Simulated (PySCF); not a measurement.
Worked example: the barrier

An elementary step of C2H4OS, closed shell (C₂H₄OS ([CH3][C]([O])[SH]) → C₂H₄OS (C=C(O)S); bonds formed: H1–O5; bonds broken: H1–C2). “Start” is the structure reached by relaxing down from the saddle towards the reactants; PBE0-D4/def2-TZVP structures. The saddle:

```xyz
8
angstrom
H -1.0808 0.6490 -0.9378
C -0.3454 -0.6130 -0.5931
C -0.0067 0.5103 0.2007
S 0.8437 0.6487 1.6963
O -0.5165 1.5743 -0.3013
H -0.4178 -1.6098 -0.1716
H 0.1502 -0.5756 -1.5639
H 1.3733 -0.5838 1.6705
```

PySCF 2.14 with density fitting (its default auxiliary sets; JK sets also for MP2 and CCSD(T)); basis: def2-TZVPP and def2-QZVPP; cores frozen in the correlated methods.

Energies in eV:

| quantity | saddle | start |
| --- | --- | --- |
| Hartree–Fock, triple zeta (X = 3) | -14977.11568 | -14980.81564 |
| Hartree–Fock, quadruple zeta (X = 4) | -14977.60890 | -14981.31803 |
| MP2 correlation, X = 3 | -20.80608 | -20.06847 |
| MP2 correlation, X = 4 | -22.34082 | -21.58128 |
| CCSD(T) correlation, X = 3 | -22.55283 | -21.90764 |

(1) Work out the barrier at the basis limit: extrapolate Hartree–Fock as E(X) = E∞ + A exp(−7.88 √X) and the MP2 correlation as E(X) = E∞ + B X^−2.97 (the exponents that Neese and Valeev fitted for def2-TZVPP and QZVPP), then add CCSD(T) − MP2 in triple zeta.

The T1 diagnostic stays at or below 0.019.

## Answers

(1) Each step is linear, so take the differences first (saddle − start): Hartree–Fock 3.69996 (X = 3) and 3.70913 (X = 4); MP2 correlation -0.73761 and -0.75954; CCSD(T) correlation -0.64519.
Two points give E∞ = E(4) + w [E(4) − E(3)], with w = 1/(exp(7.88 (2 − √3)) − 1) = 0.1377 for Hartree–Fock and w = 1/((4/3)^2.97 − 1) = 0.7407 for the correlation.
Hartree–Fock: 3.70913 + 0.1377 × 0.00917 = 3.7104 eV.
MP2 correlation: -0.75954 + 0.7407 × (-0.02193) = -0.7758 eV.
CCSD(T) − MP2: -0.64519 − (-0.73761) = 0.0924 eV.
Sum: 3.7104 + (-0.7758) + 0.0924 = 3.0270 eV, or 69.80 kcal/mol. Plain CCSD(T) in triple zeta gives 3.0548 eV, so the larger basis shifts the result by -0.0278 eV.

Labels in which every atom is bracketed show which atoms are joined, not bond orders.

For scale, one of the runs: CCSD(T)/def2-TZVPP, 191 basis functions, launched by `OMP_NUM_THREADS=4 python run.py`. The run took 8.8 min on 4 CPU threads of an Intel Xeon (shared host), with 2.2 GiB of host memory at its peak.
